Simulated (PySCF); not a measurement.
Gas-phase reaction: CS + 3 C2H4 ⇌ (CH3)2S + C5H6 (cyclopentadiene)

Method: PySCF energies plus ideal-gas RRHO corrections (1 bar). † marks an energy on the PBE0/def2-TZVP geometry and frequencies; other levels use their own. 6-31G* has spherical d functions here. All species are closed-shell singlets. B3LYP is the form with VWN-RPA correlation. The harmonic model lacks anharmonicity and excited electronic states, which grow with temperature; levels with a mode under 35 cm⁻¹ are left out. Internal rotation in (CH3)2S is treated as a harmonic vibration of one conformer, which makes the entropy rough.

ΔH° and ΔS° at 298 K: B3LYP/6-31G* -357 kJ, -311 J/K; HF/def2-TZVP† -277 kJ, -311 J/K; PBE/def2-SVP -404 kJ, -310 J/K; PBE/def2-TZVP† -377 kJ, -311 J/K; ωB97X-V/def2-TZVP† -389 kJ, -311 J/K.

With the heat capacities included, give log10 K (1 bar) at 600, 1200, 1400, 1600, 2000 K from B3LYP/6-31G*, HF/def2-TZVP†, PBE/def2-SVP, PBE/def2-TZVP†, ωB97X-V/def2-TZVP†.


```csv
T (K),B3LYP/6-31G*,HF/def2-TZVP†,PBE/def2-SVP,PBE/def2-TZVP†,ωB97X-V/def2-TZVP†
600,14.9,7.9,18.9,16.6,17.6
1200,-0.4,-3.9,1.7,0.4,0.9
1400,-2.5,-5.5,-0.7,-1.8,-1.4
1600,-4.1,-6.7,-2.5,-3.4,-3.1
2000,-6.2,-8.3,-4.9,-5.7,-5.4
```
